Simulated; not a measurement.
# Work function of the (11-20) face of hcp Co at several levels of theory

No measured value is used here.

```json
[
 {"level (code)": "LDA", "value (eV)": "4.80"},
 {"level (code)": "PBE", "value (eV)": "…"},
 {"level (code)": "PBEsol", "value (eV)": "4.53"},
 {"level (code)": "r²SCAN", "value (eV)": "4.44"}
]
```

Complete the blanks.


- PBE, value (eV): 4.41

Computed faces are unreconstructed. Each level is taken at its own relaxed cell. The program's density-functional and Hartree–Fock values are scalar-relativistic unless marked +SOC, with PAW data made under PBE.
